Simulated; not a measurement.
System: zinc-blende BeSe. Method: r²SCAN50 (plane waves, PAW).

Numerical settings: plane-wave cutoff 520 eV, 8×8×8 k mesh, Fermi–Dirac smearing 0.01 eV, scalar-relativistic PAW data made under PBE.

Properties against volume:

```tsv
V (Å³/atom)	P (GPa)	direct gap at Γ (eV)	smallest gap on the k mesh (eV)
15.993	4.93	8.564	5.630
16.413	2.34	8.333	5.693
16.948	-0.52	8.052	5.765
17.255	-1.98	7.898	5.803
17.676	-3.79	7.694	5.851
```

The fundamental gap (5.75 eV at the equilibrium volume, on the SCF mesh) lies elsewhere than Γ–Γ.

Spin–orbit coupling is not included.
